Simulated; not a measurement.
# Antiferromagnetic (type II) rock-salt NiO: smallest direct gap on the k points sampled by level of theory

No measured value is used here.

```csv
level (code),value (eV)
LDA,0.62
PBE,1.14
r²SCAN,(withheld)
r²SCAN0,6.53
Hartree–Fock,14.93
```

### Question
Complete the blanks.

### Answer

- r²SCAN, value (eV): 2.59

At these levels the smallest gap is indirect and lower: LDA 0.41, PBE 0.94, r²SCAN 2.36, r²SCAN0 5.83, Hartree–Fock 14.27 eV. Computed values are for a static lattice. Spin-polarised runs: LDA (opposed moments), PBE (opposed moments), r²SCAN (opposed moments), r²SCAN0 (opposed moments), Hartree–Fock (opposed moments). Values are at the measured cell. Cutoffs and k meshes differ between the levels. The program's density-functional and Hartree–Fock values are scalar-relativistic unless marked +SOC, with PAW data made under PBE.
